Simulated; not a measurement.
# Smallest direct gap on the k points sampled of 1T (CdI2-type) ZrS2 at several levels of theory

No measured value is used here.

```
level (code)                   value (eV)
-----------------------------  ----------
LDA+SOC                     1.36
BLYP                        1.48
PBE+SOC                     1.47
PBEsol+SOC                   [?]
RPBE                        1.53
r²SCAN+SOC                  1.78
B3LYP (VWN-RPA form)        2.72
HSE06+SOC                    [?]
PBE0                         [?]
r²SCAN0                     3.28
```

Question: Complete the blanks.

Answer: 
- PBEsol+SOC, value (eV): 1.41
- HSE06+SOC, value (eV): 2.34
- PBE0, value (eV): 3.05

At these levels the smallest gap is indirect and lower: LDA+SOC 0.73, BLYP 0.89, PBE+SOC 0.85, PBEsol+SOC 0.78, RPBE 0.91, r²SCAN+SOC 1.15, B3LYP (VWN-RPA form) 2.06, HSE06+SOC 1.64, PBE0 2.32, r²SCAN0 2.54 eV. Computed values are for a static lattice. Spin–orbit coupling is included only where a level's name says +SOC; with heavier elements it mostly lowers gaps and can invert bands.  All levels use the same published cell (a = 3.662 Å, c = 5.813 Å) and the same atomic positions, not relaxed level by level. Cutoffs and k meshes differ between the levels. The program's density-functional and Hartree–Fock values are scalar-relativistic unless marked +SOC, with PAW data made under PBE.
